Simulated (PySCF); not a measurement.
Theory: core-valence-separated Tamm–Dancoff BHandHLYP/aug-pcX-1 (pcseg-1 on H) in PySCF, non-relativistic, gas phase, PBE0-D3(BJ)/def2-SVP geometry. BHandHLYP without relativity tends to put these K edges a few eV too low, so spacings mean more than positions.

Main lines of an unknown, eV (oscillator strength): C K: 285.0 (0.016), 285.8 (0.022), 286.5 (0.061), 286.7 (0.047), 286.9 (0.070); N K: 400.1 (0.078), 407.5 (0.030), 407.9 (0.012). Listed: the first five lines at most of each edge with a tenth or more of its strongest line's intensity; roots within 0.03 eV on the same or equivalent atoms are summed. Only the lowest roots were sought, and the top ones are left out.

**Question.** Which candidate gives them?
A. `CC(C)[N+](=O)[O-]`
B. `CCC[N+](=O)[O-]`

**Answer.** A. 

- `CC(C)[N+](=O)[O-]`: C K: 285.0 (0.016), 285.8 (0.022), 286.5 (0.061), 286.7 (0.047), 286.9 (0.070); N K: 400.1 (0.078), 407.5 (0.030), 407.9 (0.012). First C line listed at 285.0 eV, hole on the methyl carbon; first N line listed at 400.1 eV, hole on the nitro nitrogen (1s→π*).
- `CCC[N+](=O)[O-]`: C K: 285.5 (0.010), 285.9 (0.019), 286.2 (0.030), 286.5 (0.016), 286.6 (0.026); N K: 400.2 (0.078), 407.6 (0.044). First C line listed at 285.5 eV, hole on the methyl carbon; first N line listed at 400.2 eV, hole on the nitro nitrogen (1s→π*).

One conformer each; other structures than these candidates weren't tested.

The values belong to the conformer `[CH3:1][CH:2]([CH3:3])[N+:4](=[O:5])[O-:6]`: C1–C2–N4–O5 -119°.

Timing: of two timed runs behind this (inputs of 13 atoms), the shorter took 18 s of wall time and the longer 27 s, on one thread of Intel Xeon Platinum 8259CL or Intel Xeon Platinum 8375C. The hosts were shared, so the times are rough.
